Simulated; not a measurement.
in.yaml

```yaml
crystal:
  periodic: [false, false, false]
  atoms:
    - {symbol: Al, position_ang: [0.000000, 0.000000, 1.354345]}
    - {symbol: Li, position_ang: [0.000000, 0.000000, -5.934655]}
    - {symbol: H, position_ang: [0.000000, 1.307862, 2.306754]}
    - {symbol: H, position_ang: [0.000000, -1.307862, 2.306754]}
basis:
  gaussian: {orbitals: 6-31G}
magnetization: {spin_polarized: false}
hamiltonian: {xc: hf}
output: {orbitals: {seedname: orbitals}}
```

```sh
$ dft run in.yaml --threads 1 --pin off --events-out ev --progress --plain --max-ram 2393MiB
```

Roughly how long does this take on 1 thread of AMD EPYC 9B14, shared host, and how much host memory?

0.12 s wall and 0.15 GiB.

```
328 factors; integrals over basis functions are off by at most 1.7e-4 eV
mean field evaluation 1: about -6810.3472 eV, gradient 7.8e0 eV
mean field evaluation 2: about -6810.3509 eV, gradient 7.8e0 eV
mean field evaluation 4: about -6811.1561 eV, gradient 4.6e0 eV
mean field evaluation 8: about -6811.9468 eV, gradient 6.7e-1 eV
mean field -6811.95047070 eV, -250.3345624923 hartree, gradient 2.0e-5 eV, S^2 0.000000; 0 other end points of the search recorded, 0 dependent functions left out
reference -6811.95047070 eV, -250.3345624923 hartree; 9, 9 occupied and 17, 17 virtual orbitals, 328 factors
Total energy: -6811.95047070 eV, -250.3345624923 hartree
```
